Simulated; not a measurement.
Isolated molecules relaxed with PBE0-D4/def2-TZVP; ΔE leaves out vibrations. CCSD(T)/CBS adds triple-zeta CCSD(T) − MP2 to the extrapolated MP2 energy (def2 sets, frozen cores). This one scheme is used for every species. Functionals use def2-TZVPP. One conformer a species, not always the lowest.

`CC(C)C=O` + NH₃ → `CC(N)C=O` + CH₄  (substitution at a C–C bond)

`CC(C)C=O`:

Cartesian coordinates in Å:
```
C -1.245 0.190 0.599
C 0.155 -0.286 0.218
C 0.297 -0.593 -1.259
C 1.164 0.724 0.693
O 2.002 1.244 0.009
H -1.984 -0.583 0.380
H -1.316 0.430 1.663
H -1.517 1.084 0.031
H 0.367 -1.191 0.809
H 0.097 0.298 -1.858
H 1.308 -0.925 -1.499
H -0.407 -1.373 -1.559
H 1.080 0.982 1.774
```

NH₃:

```xyz
4

N    -0.131    0.033   -0.247
H     0.000   -0.945   -0.019
H     0.786    0.463   -0.246
H    -0.655    0.448    0.513
```

`CC(N)C=O`:

```xyz
12

C     0.373    1.084   -0.581
C     0.170   -0.113    0.338
N    -1.181   -0.099    0.867
C     0.343   -1.361   -0.499
O     1.333   -2.037   -0.519
H     1.377    1.082   -1.006
H     0.242    2.013   -0.019
H    -0.358    1.073   -1.393
H     0.960   -0.120    1.101
H    -1.285   -0.747    1.637
H    -1.429    0.822    1.203
H    -0.544   -1.599   -1.128
```

CH₄:

```xyz
5

C     0.000    0.000    0.000
H    -0.343   -1.023   -0.148
H     0.314    0.419   -0.956
H     0.841    0.005    0.693
H    -0.812    0.600    0.410
```

```json
{"species": "`CC(C)C=O`", "BLYP energy (Eh)": "-232.45078"}
{"species": "NH₃", "BLYP energy (Eh)": "-56.56118"}
{"species": "`CC(N)C=O`", "BLYP energy (Eh)": "-248.50329"}
{"species": "CH₄", "BLYP energy (Eh)": "-40.50161"}
```

(1) Work out ΔE.

(2) What do rigid-rotor, harmonic-oscillator terms from PBE0-D4/def2-TZVP frequencies (298.15 K, 1 bar) make of the CCSD(T)/CBS value? (An estimate is asked.)

Largest T1 diagnostic among the species: 0.013.

## Answers

(1) ΔE = (-248.50329) + (-40.50161) − (-232.45078) − (-56.56118) = 0.00706 Eh = +18.5 kJ/mol. CCSD(T)/CBS gives +27.2 kJ/mol.

(2) The program gave: ΔZPE = -1.1 kJ/mol, ΔH = +25.9 kJ/mol, ΔS = -7 J/(mol·K), ΔG = +28.0 kJ/mol.

Leaving LDA and LC-ωPBE aside and taking each functional with its dispersion term where it has one, the values, not all of them listed here, spread over 5.1 kJ/mol, from BLYP-D4 to PBE-QIDH. At CCSD(T), def2-SVP lies −7.1 kJ/mol from the extrapolated value and def2-TZVPP −1.4 kJ/mol. In def2-TZVPP, CCSD(T) changes the Hartree–Fock value by +6.6 kJ/mol (the triples alone add +0.3 kJ/mol) and MP2 changes it by +8.9 kJ/mol.

Wall-clock times of runs on species here (4 to 13 atoms): BLYP-D4/def2-TZVPP single point (4 runs), 0.25 to 1.7 s each; PBE0-D4/def2-TZVPP single point (4 runs), 0.25 to 2.4 s each; LC-wPBE/def2-TZVPP single point (3 runs), 0.75 to 2 s each; PBE0-D4/def2-TZVP relaxation (4 runs), 0.85 to 29 s each; CCSD(T)/def2-TZVPP single point (4 runs), 0.55 s to 1.7 min each; PBE0-D4/def2-TZVP vibrational analysis (4 runs), 1.7 s to 2.2 min each. They ran on 2 to 4 threads of various AMD EPYC and Intel Xeon processors (where recorded). Some hosts were shared with other jobs. The program was a development build.
